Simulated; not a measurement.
## Elastic constant C12 of tetradymite Bi2Se3 at several levels of theory

No measured elastic constant is used here.

Problem. Put these levels in order of the elastic constant C12 that they give for tetradymite Bi2Se3, smallest first: LDA at the measured cell, PBE and PBE-D3(BJ) each at its own relaxed cell.

Solution. PBE (17.0 GPa), LDA (20.6 GPa), PBE-D3(BJ) (23.6 GPa)

Unless a cell is named, each level is at its own relaxed cell (PBE 31.88, PBE-D3(BJ) 28.22 Å³/atom).

Density-functional levels without +SOC have no spin–orbit coupling. PBE: the cell comes from a level without a dispersion term, which matters for the spacing of layers, chains or molecules. PBE-D3(BJ): the dispersion coefficients are held fixed in the derivatives. Values are at the level's own equilibrium cell; LDA at the measured cell, where it is under a tension of about 1.4 to 1.6 GPa, so that the order mixes the effect of the functional with that of the cell. The program's density-functional and Hartree–Fock values are scalar-relativistic unless marked +SOC, with PAW data made under PBE.
